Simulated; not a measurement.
Relaxation of C4H8OS (14 atoms, charge 0, multiplicity 1), to a largest force component of 0.015 eV/Å in at most 40 steps.

All numbers below come from RKS PBE0-D4/6-31G.

```xyz
14
Properties=species:S:1:pos:R:3
C -1.847 -1.178 -0.344
C -0.609 -1.408 -0.106
C 0.465 -0.408 0.137
S 1.195 -0.669 1.831
O 0.003 0.912 -0.013
C 0.980 1.828 -0.508
H -2.583 -1.928 -0.529
H -2.228 -0.095 -0.391
H -0.296 -2.433 -0.055
H 1.305 -0.606 -0.544
H -0.013 -0.270 2.460
H 1.327 1.528 -1.530
H 1.835 1.834 0.221
H 0.546 2.808 -0.520
```

Task: Where does it end, and by what steps?

Result: The run converged. Limits of this set-up: no polarisation functions. After 9 steps the energy has fallen by 0.360 eV; H12 moved furthest, 0.41 Å.

```tsv
step	energy less start (eV)	largest force component (eV/Å)	accepted
0	0.0000	3.841	yes
1	-0.2896	1.234	yes
2	-0.3307	0.326	yes
3	-0.3458	0.616	yes
4	-0.3546	0.179	yes
5	-0.3584	0.056	yes
6	-0.3590	0.026	yes
7	-0.3595	0.017	yes
8	-0.3596	0.056	yes
9	-0.3599	0.014	yes
```

```xyz
14
Properties=species:S:1:pos:R:3
C -1.913 -1.119 -0.317
C -0.638 -1.444 -0.091
C 0.468 -0.452 -0.001
S 1.294 -0.567 1.743
O -0.018 0.841 -0.269
C 0.991 1.856 -0.453
H -2.685 -1.878 -0.365
H -2.207 -0.085 -0.462
H -0.334 -2.477 0.057
H 1.311 -0.717 -0.655
H 0.116 -0.395 2.429
H 1.655 1.599 -1.289
H 1.585 1.979 0.459
H 0.453 2.775 -0.678
```

Run time: 63 s on 1 thread of Arm Neoverse V1 (shared host), peak memory 0.18 GiB.
